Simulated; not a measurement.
A run for the program: R-PBE/def2-TZVPPD on C3H8 (SMILES CCC). Files ending in .json are basis or fitting sets from the Basis Set Exchange.

Input:
```yaml
crystal:
  periodic: [false, false, false]
  atoms:
    - {symbol: C, position_ang: [0.41822768, -1.29513750, 3.82847301]}
    - {symbol: C, position_ang: [0.48756521, 0.22384982, 3.96027217]}
    - {symbol: C, position_ang: [-0.89035242, 0.88010576, 3.94891877]}
    - {symbol: H, position_ang: [1.41302508, -1.74486521, 3.83521600]}
    - {symbol: H, position_ang: [-0.15180665, -1.73423993, 4.65110200]}
    - {symbol: H, position_ang: [-0.07255010, -1.58470716, 2.89640805]}
    - {symbol: H, position_ang: [1.09145750, 0.63233485, 3.14516759]}
    - {symbol: H, position_ang: [1.00843263, 0.48589028, 4.88606634]}
    - {symbol: H, position_ang: [-0.81918763, 1.96558257, 4.04165850]}
    - {symbol: H, position_ang: [-1.42113932, 0.65870204, 3.02011425]}
    - {symbol: H, position_ang: [-1.50538299, 0.51446837, 4.77506803]}
basis:
  gaussian:
    orbitals: def2-TZVPPD.json
hamiltonian:
  xc: {name: PBE}
scf: {lower_state_search: off}
```

The head of its log:

```
WARN dft: RAYON_NUM_THREADS=1 ignored (pool sized by the plan → 1); use --threads N
Functional definition: PBE
these checks for a lower state are left out or cut short: stability, starts, cluster_reference, orbital_swaps, neighbouring_geometries, increment
integrals: 0.11 GiB planned
994 factors; their error is unknown
mean field: 1.18 GiB planned
mean field evaluation 1: about -3223.5545 eV, gradient 7.8e1 eV
mean field evaluation 2: about -3192.2703 eV, gradient 1.3e2 eV
```

**Question.** Give the final energy of this run.

**Answer.** -119.0037 hartree.
